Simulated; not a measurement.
A made-up structure of C3H5O (charge +1), closed shell:

C1  (-0.207, 1.653, -0.753)
C2  (0.093, 0.426, -0.456)
C3  (0.091, -1.378, 1.117)
O4  (0.436, -0.791, -0.214)
H5  (0.465, 2.469, -0.500)
H6  (-1.134, 1.893, -1.266)
H7  (0.947, -1.443, -0.719)
H8  (-0.666, -2.119, 1.069)
H9  (-0.162, -0.637, 1.832)
(Å)

It is relaxed with PBE-D4/def2-SVP and then PBE0-D4/def2-TZVP. Atoms count as bonded within 1.22 times the sum of their covalent radii (H–H: 0.88 Å). The end point is not checked to be a true minimum.

(1) Does its bonding change? (Judge from chemistry; the calculation decides.)

## Answers

(1) By the calculation: Yes. Formed: C2–H7; broken: O4–H7.

Where it ends: The first stage lowers the energy by 5.85 eV in 44 steps. It ends as C₃H₅O ([CH2][CH][O][CH2]), total charge +1:
```
9
angstrom
C -0.0465 1.4873 -0.8654
C -0.1928 0.2177 -0.5473
C 0.1638 -1.3160 1.1779
O 0.2388 -0.1576 0.7399
H 0.3824 2.2039 -0.1749
H -0.3629 1.8267 -1.8438
H -0.6018 -0.5937 -1.1369
H -0.2516 -2.1230 0.5707
H 0.5331 -1.4716 2.1894
```

Labels in which every atom is bracketed show which atoms are joined, not bond orders.

For scale, one of the runs: PBE0-D4/def2-TZVP relaxation, 154 basis functions, launched by `dft run in.yaml --threads 2 --pin off --events-out ev --progress --plain --max-ram 4352MiB`. Hardware: 2 CPU threads of an Arm Neoverse V2, shared host. Wall time about 18 s.
